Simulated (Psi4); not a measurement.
# C2H4N+ (SMILES CC#[NH+]): B3LYP/def2-TZVP

What is the vertical singlet–triplet gap of C2H4N+ at B3LYP/def2-TZVP? The job is set up through a Python script.

The results are computed with Psi4 1.11.

## 1. The molecule

C2H4N+: 7 atoms, total charge +1, spin state singlet. SMILES: `CC#[NH+]`. The shape is that of a GFN2-xTB optimisation.

Bond lengths: C1–C2 1.386 Å, C2–N3 1.148 Å, C1–H4 1.095 Å, C1–H5 1.095 Å, C1–H6 1.095 Å, N3–H7 1.002 Å. Angles: C1–C2–N3 179.8°, C2–C1–H4 110.0°, C2–C1–H5 110.2°, C2–C1–H6 110.2°, C2–N3–H7 179.6°, H4–C1–H5 108.8°, H4–C1–H6 108.8°, H5–C1–H6 108.8°.

## 2. A single-point energy at B3LYP/def2-TZVP

File c2h4n.xyz:

```xyz
7
C2H4N
C     -0.685640     0.519420    -0.277750
C      0.367920    -0.273690     0.149730
N      1.239250    -0.933880     0.500800
H     -1.494910    -0.109310    -0.664790
H     -0.352000     1.194970    -1.072680
H     -1.070300     1.117170     0.555560
H      1.995680    -1.514690     0.809120
```

File job.py:

```python
import psi4

psi4.set_memory(1600000000)
psi4.set_num_threads(1)
psi4.core.set_output_file('run.log', False)

with open('c2h4n.xyz') as f:
    atoms = ''.join(f.readlines()[2:])
mol = psi4.geometry('1 1\n' + atoms + 'symmetry c1')

options = {'reference': 'rks', 'puream': True, 'e_convergence': 1e-09, 'd_convergence': 1e-08, 'scf_type': 'pk', 'dft_radial_points': 99, 'dft_spherical_points': 590}
psi4.set_options(options)

energy_value, wavefunction = psi4.energy('b3lyp/def2-TZVP', return_wfn=True)
print(f'b3lyp/def2-TZVP energy: {energy_value:.10f} Eh')
```

Command:

```bash
$ python job.py
```

run.log:

```text
=> Loading Basis Set <=

    Name: DEF2-TZVP
    Role: ORBITAL
    Keyword: BASIS

         ---------------------------------------------------------
                                   SCF
                              RKS Reference
                        1 Threads,   1525 MiB Core
         ---------------------------------------------------------

  ==> Geometry <==

    Molecular point group: c1
    Full point group: C1

    Geometry (in Angstrom), charge = 1, multiplicity = 1:

       Center              X                  Y                   Z               Mass
    ------------   -----------------  -----------------  -----------------  -----------------
         C           -0.985678449913     0.743876917180    -0.399098122170    12.000000000000
         C            0.067881550087    -0.049233082820     0.028381877830    12.000000000000
         N            0.939211550087    -0.709423082820     0.379451877830    14.003074004430
         H           -1.794948449913     0.115146917180    -0.786138122170     1.007825032230
         H           -0.652038449913     1.419426917180    -1.194028122170     1.007825032230
         H           -1.370338449913     1.341626917180     0.434211877830     1.007825032230
         H            1.695641550087    -1.290233082820     0.687771877830     1.007825032230

  Running in c1 symmetry.

  Rotational constants: A =      5.27045  B =      0.29653  C =      0.29653 [cm^-1]
  Rotational constants: A = 158004.02316  B =   8889.87618  C =   8889.79997 [MHz]
  Nuclear repulsion =   66.184252515091089

  Charge       = 1
  Multiplicity = 1
  Electrons    = 22
  Nalpha       = 11
  Nbeta        = 11

  ==> Algorithm <==

  SCF Algorithm Type is PK.
  DIIS enabled.
  MOM disabled.
  Fractional occupation disabled.
  Guess Type is SAD.
  Energy threshold   = 1.00e-09
  Density threshold  = 1.00e-08
  Integral threshold = 1.00e-12

  ==> Primary Basis <==

  Basis Set: DEF2-TZVP
    Blend: DEF2-TZVP
    Number of shells: 49
    Number of basis functions: 117
    Number of Cartesian functions: 132
    Spherical Harmonics?: true
    Max angular momentum: 3

  ==> DFT Potential <==

   => LibXC <=

    Version 7.1.2

   => Composite Functional: B3LYP <=

    B3LYP Hyb-GGA Exchange-Correlation Functional

    Deriv               =              1
    GGA                 =           TRUE
    Meta                =          FALSE

    Exchange Hybrid     =           TRUE
    MP2 Hybrid          =          FALSE

   => Exchange Functionals <=

    0.0800   Slater exchange
    0.7200         Becke 88

   => Exact (HF) Exchange <=

    0.2000               HF

   => Correlation Functionals <=

    0.1900   Vosko, Wilk & Nusair (VWN5_RPA)
    0.8100   Lee, Yang & Parr

   => LibXC Density Thresholds  <==

    XC_HYB_GGA_XC_B3LYP:  1.00E-15

   => Molecular Quadrature <=

    Radial Scheme          =       TREUTLER
    Pruning Scheme         =           NONE
    Nuclear Scheme         =       TREUTLER

    Blocking Scheme        =         OCTREE
    BS radius alpha        =              1
    Pruning alpha          =              1
    Radial Points          =             99
    Spherical Points       =            590
    Total Points           =         389942
    Total Blocks           =           2811
    Max Points             =            256
    Max Functions          =            116
    Weights Tolerance      =       1.00E-15

  ==> Integral Setup <==

  Using in-core PK algorithm.
   Calculation information:
      Number of atoms:                   7
      Number of AO shells:              49
      Number of primitives:             84
      Number of atomic orbitals:       132
      Number of basis functions:       117

      Integral cutoff                 1.00e-12
      Number of threads:                 1

  Performing in-core PK
  Using 47658312 doubles for integral storage.
  We computed 711284 shell quartets total.
  Whereas there are 750925 unique shell quartets.

  ==> DiskJK: Disk-Based J/K Matrices <==

    J tasked:                  Yes
    K tasked:                  Yes
    wK tasked:                  No
    Memory [MiB]:             1029
    Schwarz Cutoff:          1E-12

  Cached 10.0% of DFT collocation blocks in 0.108 [GiB].

  Minimum eigenvalue in the overlap matrix is 9.7674655630E-05.
  Reciprocal condition number of the overlap matrix is 1.3197186871E-05.
    Using symmetric orthogonalization.

  ==> Pre-Iterations <==

  SCF Guess: Superposition of Atomic Densities via on-the-fly atomic UHF (no occupation information).

   -------------------------
    Irrep   Nso     Nmo
   -------------------------
     A        117     117
   -------------------------
    Total     117     117
   -------------------------

  ==> Iterations <==

                        Total Energy        Delta E     RMS |[F,P]|

   @RKS iter SAD:  -132.88426004035671   -1.32884e+02   0.00000e+00
   @RKS iter   1:  -132.90358589217107   -1.93259e-02   6.15163e-03 DIIS/ADIIS
   @RKS iter   2:  -132.88654112529625    1.70448e-02   6.06020e-03 DIIS/ADIIS
   @RKS iter   3:  -133.09917785737809   -2.12637e-01   1.78446e-03 DIIS/ADIIS
   @RKS iter   4:  -133.11686353975182   -1.76857e-02   4.08448e-04 DIIS/ADIIS
   @RKS iter   5:  -133.11787147300493   -1.00793e-03   5.32718e-05 DIIS
   @RKS iter   6:  -133.11788581150265   -1.43385e-05   1.39485e-05 DIIS
   @RKS iter   7:  -133.11788720632296   -1.39482e-06   2.01176e-06 DIIS
   @RKS iter   8:  -133.11788723569819   -2.93752e-08   1.44699e-07 DIIS
   @RKS iter   9:  -133.11788723584951   -1.51317e-10   1.45683e-08 DIIS
   @RKS iter  10:  -133.11788723585084   -1.33582e-12   2.04995e-09 DIIS
  Energy and wave function converged.

  ==> Post-Iterations <==

   Electrons on quadrature grid:
      Ntotal   =   21.9999999788 ; deviation = -2.123e-08

    Orbital Energies [Eh]
    ---------------------

    Doubly Occupied:

       1A    -14.641005     2A    -10.547402     3A    -10.436937
       4A     -1.237498     5A     -1.037403     6A     -0.915842
       7A     -0.749349     8A     -0.710484     9A     -0.710427
      10A     -0.623233    11A     -0.623209

    Virtual:

      12A     -0.261060    13A     -0.260996    14A     -0.170975
      15A     -0.144731    16A     -0.076455    17A     -0.075499
      18A     -0.075385    19A     -0.039830    20A      0.002360
      21A      0.002421    22A      0.026119    23A      0.052567
      24A      0.052701    25A      0.188332    26A      0.205861
      27A      0.205934    28A      0.211596    29A      0.242079
      30A      0.245421    31A      0.245496    32A      0.339536
      33A      0.384790    34A      0.385391    35A      0.397981
      36A      0.490003    37A      0.490401    38A      0.507101
      39A      0.589458    40A      0.709541    41A      0.709836
      42A      0.866612    43A      0.896784    44A      0.898290
      45A      0.950750    46A      0.952288    47A      1.022824
      48A      1.117594    49A      1.122966    50A      1.123009
      51A      1.234912    52A      1.235691    53A      1.280266
      54A      1.303054    55A      1.331365    56A      1.331428
      57A      1.506195    58A      1.591852    59A      1.740541
      60A      1.742670    61A      1.798559    62A      1.799188
      63A      1.882906    64A      1.903280    65A      2.005407
      66A      2.006146    67A      2.129819    68A      2.130161
      69A      2.206609    70A      2.231707    71A      2.232350
      72A      2.333978    73A      2.335895    74A      2.364422
      75A      2.432462    76A      2.435936    77A      2.508077
      78A      2.552792    79A      2.554288    80A      2.626985
      81A      2.627366    82A      2.690599    83A      2.840923
      84A      2.843478    85A      2.867351    86A      2.867743
      87A      2.940193    88A      3.107270    89A      3.183262
      90A      3.359880    91A      3.363265    92A      3.364878
      93A      3.449616    94A      3.451230    95A      3.646271
      96A      3.654015    97A      3.694971    98A      3.696456
      99A      3.730865   100A      4.020097   101A      4.157266
     102A      4.159025   103A      4.239716   104A      4.240283
     105A      4.274601   106A      4.390988   107A      4.391757
     108A      4.787528   109A      4.802058   110A      4.803875
     111A      5.446021   112A      5.446453   113A      5.566774
     114A      6.325000   115A     22.267354   116A     23.186157
     117A     31.914316

    Final Occupation by Irrep:
              A
    DOCC [    11 ]
    NA   [    11 ]
    NB   [    11 ]

  @RKS Final Energy:  -133.11788723585084

   => Energetics <=

    Nuclear Repulsion Energy =             66.1842525150910888
    One-Electron Energy =                -303.1101312747780412
    Two-Electron Energy =                 119.1410369657379249
    DFT Exchange-Correlation Energy =     -15.3330454419018203
    Empirical Dispersion Energy =           0.0000000000000000
    VV10 Nonlocal Energy =                  0.0000000000000000
    Total Energy =                       -133.1178872358508443

Computation Completed

Properties will be evaluated at   0.000000,   0.000000,   0.000000 [a0]

Properties computed using the SCF density matrix

 Multipole Moments:

 ------------------------------------------------------------------------------------
     Multipole            Electronic (a.u.)      Nuclear  (a.u.)        Total (a.u.)
 ------------------------------------------------------------------------------------

 L = 1.  Multiply by 2.5417464519 to convert [e a0] to [Debye]
 Dipole X            :          2.1457885           -1.9917418            0.1540468
 Dipole Y            :         -1.6124226            1.4888568           -0.1235657
 Dipole Z            :          0.8696846           -0.8056220            0.0640626
 Magnitude           :                                                    0.2076124

 ------------------------------------------------------------------------------------

	total time  =         16 seconds =       0.27 minutes
```

The script printed:

```text
b3lyp/def2-TZVP energy: -133.1178872359 Eh
```

Run time: 18 s. Hardware: 1 thread of AMD EPYC 9R14 (Zen 4), shared host; peak memory 0.7 GiB.

[end of part 1 of 2]
